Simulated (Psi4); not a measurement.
# C2F4 (SMILES FC(F)=C(F)F): wB97X-V/6-31G(d) (spherical functions), part 2 of 2

Psi4 1.11. The steps go on from the part before.

**3. The doublet cation**

c2f4.json reads:

```json
{
 "schema_name": "qcschema_input",
 "schema_version": 1,
 "molecule": {
  "schema_name": "qcschema_molecule",
  "schema_version": 2,
  "symbols": ["F", "C", "F", "C", "F", "F"],
  "geometry": [2.20946778, -2.14389429, -1.3379261, 0.38266954, -1.20980266, 0.04856596, -0.63778257, -2.87351755, 1.57281905, -0.3560244, 1.16936253, -0.07766774, 0.66423873, 2.83326638, -1.60173186, -2.18301162, 2.10345415, 1.30882431],
  "molecular_charge": 1,
  "molecular_multiplicity": 2,
  "fix_symmetry": "c1"
 },
 "driver": "energy",
 "model": {
  "method": "wb97x-v",
  "basis": "6-31G*"
 },
 "keywords": {
  "reference": "uks",
  "puream": true,
  "e_convergence": 1e-09,
  "d_convergence": 1e-08,
  "scf_type": "pk",
  "dft_radial_points": 99,
  "dft_spherical_points": 590,
  "maxiter": 200
 }
}
```

Started as:

```sh
$ psi4 --qcschema c2f4.json -n 1 --memory 1600MB
```

stdout:

```text
Psi4 1.11 release

   => Loading Basis Set <=

    Name: 6-31G*
    Role: ORBITAL
    Keyword: BASIS

         ---------------------------------------------------------
                                   SCF
                              UKS Reference
                        1 Threads,   1525 MiB Core
         ---------------------------------------------------------

  ==> Geometry <==

    Molecular point group: c1
    Full point group: C1

    Geometry (in Bohr), charge = 1, multiplicity = 2:

       Center              X                  Y                   Z               Mass
    ------------   -----------------  -----------------  -----------------  -----------------
         F            2.196217020951    -2.123710124776    -1.323411111676    18.998403162730
         C            0.369418780951    -1.189618494776     0.063080948324    12.000000000000
         F           -0.651033329049    -2.853333384776     1.587334038324    18.998403162730
         C           -0.369275159049     1.189546695224    -0.063152751676    12.000000000000
         F            0.650987970951     2.853450545224    -1.587216871676    18.998403162730
         F           -2.196262379049     2.123638315224     1.323339298324    18.998403162730

  Running in c1 symmetry.

  Rotational constants: A =      0.18518  B =      0.10854  C =      0.06843 [cm^-1]
  Rotational constants: A =   5551.58658  B =   3253.94692  C =   2051.50183 [MHz]
  Nuclear repulsion =  245.555220822946922

  Charge       = 1
  Multiplicity = 2
  Electrons    = 47
  Nalpha       = 24
  Nbeta        = 23

  ==> Algorithm <==

  SCF Algorithm Type is PK.
  DIIS enabled.
  MOM disabled.
  Fractional occupation disabled.
  Guess Type is SAD.
  Energy threshold   = 1.00e-09
  Density threshold  = 1.00e-08
  Integral threshold = 1.00e-12

  ==> Primary Basis <==

  Basis Set: 6-31G*
    Blend: 6-31G*
    Number of shells: 36
    Number of basis functions: 84
    Number of Cartesian functions: 90
    Spherical Harmonics?: true
    Max angular momentum: 2

  ==> DFT Potential <==

   => LibXC <=

    Version 7.1.2

   => Composite Functional: WB97X-V <=

    wB97X-V Hyb-GGA Exchange-Correlation Functional

    Deriv               =              1
    GGA                 =           TRUE
    Meta                =          FALSE

    Exchange Hybrid     =           TRUE
    MP2 Hybrid          =          FALSE

   => Exchange-Correlation Functionals <=

    1.0000   wB97X-V range-separated functional

   => Exact (HF) Exchange <=

    0.8330            HF,LR [omega = 0.3000]
    0.1670               HF

   => LibXC Density Thresholds  <==

    XC_HYB_GGA_XC_WB97X_V:  1.00E-14

   => VV10 Non-Local Parameters <=

    VV10 B              =     6.0000E+00
    VV10 C              =     1.0000E-02

   => Molecular Quadrature <=

    Radial Scheme          =       TREUTLER
    Pruning Scheme         =           NONE
    Nuclear Scheme         =       TREUTLER

    Blocking Scheme        =         OCTREE
    BS radius alpha        =              1
    Pruning alpha          =              1
    Radial Points          =             99
    Spherical Points       =            590
    Total Points           =         331355
    Total Blocks           =           2418
    Max Points             =            256
    Max Functions          =             81
    Weights Tolerance      =       1.00E-15

  ==> Integral Setup <==

  Using in-core PK algorithm.
   Calculation information:
      Number of atoms:                   6
      Number of AO shells:              36
      Number of primitives:             90
      Number of atomic orbitals:        90
      Number of basis functions:        84

      Integral cutoff                 1.00e-12
      Number of threads:                 1

  Performing in-core PK
  Using 19122705 doubles for integral storage.
  We computed 193266 shell quartets total.
  Whereas there are 222111 unique shell quartets.

  Computing range-separated integrals for PK
  We computed 193266 wK shell quartets total.
  Whereas there are 222111 wK unique shell quartets.

  ==> DiskJK: Disk-Based J/K Matrices <==

    J tasked:                  Yes
    K tasked:                  Yes
    wK tasked:                 Yes
    Omega:               3.000E-01
    Memory [MiB]:              480
    Schwarz Cutoff:          1E-12

  Cached 100.0% of DFT collocation blocks in 0.648 [GiB].

  Minimum eigenvalue in the overlap matrix is 2.8586890435E-03.
  Reciprocal condition number of the overlap matrix is 7.0794619992E-04.
    Using symmetric orthogonalization.

  ==> Pre-Iterations <==

  SCF Guess: Superposition of Atomic Densities via on-the-fly atomic UHF (no occupation information).

   -------------------------
    Irrep   Nso     Nmo
   -------------------------
     A         84      84
   -------------------------
    Total      84      84
   -------------------------

  ==> Iterations <==

                        Total Energy        Delta E     RMS |[F,P]|

   @UKS iter SAD:  -475.01644580660985   -4.75016e+02   0.00000e+00
   @UKS iter   1:  -474.88155818651381    1.34888e-01   5.88515e-03 DIIS/ADIIS
   @UKS iter   2:  -474.88381746671740   -2.25928e-03   6.45384e-03 DIIS/ADIIS
   @UKS iter   3:  -474.98091054785908   -9.70931e-02   8.17115e-04 DIIS/ADIIS
   @UKS iter   4:  -474.98233788934630   -1.42734e-03   9.29156e-05 DIIS
   @UKS iter   5:  -474.98239479058600   -5.69012e-05   2.19141e-05 DIIS
   @UKS iter   6:  -474.98239996611221   -5.17553e-06   8.74029e-06 DIIS
   @UKS iter   7:  -474.98240083355017   -8.67438e-07   2.16810e-06 DIIS
   @UKS iter   8:  -474.98240090036023   -6.68101e-08   7.77793e-07 DIIS
   @UKS iter   9:  -474.98240090488673   -4.52650e-09   5.66485e-07 DIIS
   @UKS iter  10:  -474.98240090587274   -9.86006e-10   8.21921e-08 DIIS
   @UKS iter  11:  -474.98240090591332   -4.05862e-11   1.63224e-08 DIIS
   @UKS iter  12:  -474.98240090591531   -1.98952e-12   1.05057e-08 DIIS
   @UKS iter  13:  -474.98240090591554   -2.27374e-13   2.59245e-09 DIIS
  Energy and wave function converged.

  ==> Post-Iterations <==

   Electrons on quadrature grid:
      Nalpha   =   23.9999998903 ; deviation = -1.097e-07
      Nbeta    =   22.9999998879 ; deviation = -1.121e-07
      Ntotal   =   46.9999997782 ; deviation = -2.218e-07

   @Spin Contamination Metric:   1.551386088E-03
   @S^2 Expected:                7.500000000E-01
   @S^2 Observed:                7.515513861E-01
   @S   Expected:                5.000000000E-01
   @S   Observed:                5.000000000E-01

    Orbital Energies [Eh]
    ---------------------

    Alpha Occupied:

       1A    -25.129194     2A    -25.129130     3A    -25.129120
       4A    -25.129097     5A    -10.816464     6A    -10.815605
       7A     -1.739540     8A     -1.720954     9A     -1.674785
      10A     -1.662003    11A     -1.278010    12A     -1.067980
      13A     -1.028216    14A     -1.018020    15A     -0.986116
      16A     -0.962561    17A     -0.922721    18A     -0.880135
      19A     -0.863010    20A     -0.856215    21A     -0.844224
      22A     -0.841841    23A     -0.822070    24A     -0.677940

    Alpha Virtual:

      25A     -0.196708    26A     -0.133336    27A     -0.058184
      28A     -0.030642    29A      0.228992    30A      0.239068
      31A      0.299353    32A      0.311790    33A      0.327897
      34A      0.347053    35A      0.410378    36A      0.430256
      37A      0.467261    38A      0.770196    39A      0.940392
      40A      0.964384    41A      1.005383    42A      1.012430
      43A      1.026825    44A      1.027046    45A      1.121132
      46A      1.146387    47A      1.176458    48A      1.187334
      49A      1.191121    50A      1.197199    51A      1.238125
      52A      1.272564    53A      1.298657    54A      1.341334
      55A      1.438265    56A      1.533979    57A      1.537850
      58A      1.583040    59A      1.601849    60A      1.645399
      61A      1.659922    62A      1.660807    63A      1.742487
      64A      1.751871    65A      1.775733    66A      1.802667
      67A      1.809804    68A      1.858743    69A      1.870828
      70A      1.893426    71A      2.039475    72A      2.090053
      73A      2.148037    74A      2.163479    75A      2.192555
      76A      2.479215    77A      2.480905    78A      2.562009
      79A      2.589104    80A      2.806844    81A      2.831134
      82A      2.926026    83A      3.089233    84A      3.135450

    Beta Occupied:

       1A    -25.126221     2A    -25.126156     3A    -25.126143
       4A    -25.126116     5A    -10.811598     6A    -10.810857
       7A     -1.731625     8A     -1.713926     9A     -1.667609
      10A     -1.654727    11A     -1.250130    12A     -1.060725
      13A     -1.023205    14A     -1.012546    15A     -0.958634
      16A     -0.951941    17A     -0.896743    18A     -0.876636
      19A     -0.838590    20A     -0.838530    21A     -0.832698
      22A     -0.830039    23A     -0.818469

    Beta Virtual:

      24A     -0.378935    25A     -0.134853    26A     -0.124961
      27A     -0.040858    28A     -0.019046    29A      0.238401
      30A      0.246852    31A      0.316579    32A      0.316758
      33A      0.330104    34A      0.353158    35A      0.415387
      36A      0.443983    37A      0.468145    38A      0.775052
      39A      0.958087    40A      0.986255    41A      1.007929
      42A      1.016139    43A      1.029409    44A      1.039309
      45A      1.122749    46A      1.150253    47A      1.178360
      48A      1.198985    49A      1.199228    50A      1.203636
      51A      1.247526    52A      1.281997    53A      1.300691
      54A      1.356059    55A      1.444051    56A      1.540923
      57A      1.541648    58A      1.584959    59A      1.609490
      60A      1.650932    61A      1.664158    62A      1.664665
      63A      1.747933    64A      1.762609    65A      1.780182
      66A      1.804217    67A      1.811450    68A      1.863077
      69A      1.889569    70A      1.897344    71A      2.041864
      72A      2.101810    73A      2.152348    74A      2.183657
      75A      2.207719    76A      2.497180    77A      2.497519
      78A      2.566005    79A      2.594217    80A      2.810611
      81A      2.835405    82A      2.930788    83A      3.093786
      84A      3.140516

    Final Occupation by Irrep:
              A
    DOCC [    23 ]
    SOCC [     1 ]
    NA   [    24 ]
    NB   [    23 ]

  @UKS Final Energy:  -474.98240090591554

   => Energetics <=

    Nuclear Repulsion Energy =            245.5552208229469215
    One-Electron Energy =               -1132.6410617727474346
    Two-Electron Energy =                 449.5112107163108703
    DFT Exchange-Correlation Energy =     -37.6021885804053753
    Empirical Dispersion Energy =           0.0000000000000000
    VV10 Nonlocal Energy =                  0.1944179079794514
    Total Energy =                       -474.9824009059155401

  UHF NO Occupations:
  HONO-2 :   22  A 1.9998374
  HONO-1 :   23  A 1.9997364
  HONO-0 :   24  A 1.0000000
  LUNO+0 :   25  A 0.0002636
  LUNO+1 :   26  A 0.0001626
  LUNO+2 :   27  A 0.0001205
  LUNO+3 :   28  A 0.0000678

Computation Completed

Properties will be evaluated at   0.000000,   0.000000,   0.000000 [a0]

Properties computed using the SCF density matrix

 Multipole Moments:

 ------------------------------------------------------------------------------------
     Multipole            Electronic (a.u.)      Nuclear  (a.u.)        Total (a.u.)
 ------------------------------------------------------------------------------------

 L = 1.  Multiply by 2.5417464519 to convert [e a0] to [Debye]
 Dipole X            :          0.0001428            0.0000453            0.0001881
 Dipole Y            :         -0.0000644           -0.0000226           -0.0000870
 Dipole Z            :         -0.0001036           -0.0000226           -0.0001262
 Magnitude           :                                                    0.0002426

 ------------------------------------------------------------------------------------

	total time  =         71 seconds =       1.18 minutes

    Psi4 run time: 0:01:10.91
```

The result, in JSON:

```text
{
 "driver": "energy",
 "model": {
  "method": "wb97x-v",
  "basis": "6-31G*"
 },
 "success": true,
 "return_result": -474.98240090591554,
 "properties": {
  "calcinfo_nbasis": 84,
  "calcinfo_nmo": 84,
  "calcinfo_nalpha": 24,
  "calcinfo_nbeta": 23,
  "calcinfo_natom": 6,
  "nuclear_repulsion_energy": 245.55522082294692,
  "return_energy": -474.98240090591554,
  "scf_one_electron_energy": -1132.6410617727474,
  "scf_two_electron_energy": 449.51121071631087,
  "scf_vv10_energy": 0.19441790797945144,
  "scf_xc_energy": -37.602188580405375,
  "scf_dipole_moment": [0.00018805327065984923, -8.699507691573016e-05, -0.00012622653293964392],
  "scf_total_energy": -474.98240090591554,
  "scf_iterations": 13
 }
}
```

Wall time 72 s (1 thread of Intel Xeon Platinum 8375C at 2.90GHz (Ice Lake), shared host); peak memory 1 GiB.

**4. What came out**

The summary covers parts 1 to 2.

Level: wB97X-V/6-31G* (spherical functions).

```
                                          quantity          value
                        singlet C2F4: total energy  -475.34483 Eh
                       singlet C2F4: dipole moment         0.00 D
                         singlet C2F4: HOMO energy       -9.40 eV
                         singlet C2F4: LUMO energy        3.75 eV
                       singlet C2F4: HOMO–LUMO gap       13.15 eV
                      doublet cation: total energy  -474.98240 Eh
doublet cation: HOMO energy (highest over α and β)      -18.45 eV
 doublet cation: LUMO energy (lowest over α and β)      -10.31 eV
                              doublet cation: ⟨S²⟩          0.752
vertical ionisation energy (to the doublet cation)       9.862 eV
```

**Reading.** Removing an electron at fixed nuclei costs 9.86 eV (227 kcal/mol). The negative HOMO energy of the first species, 9.40 eV, lies 0.46 eV below that difference.
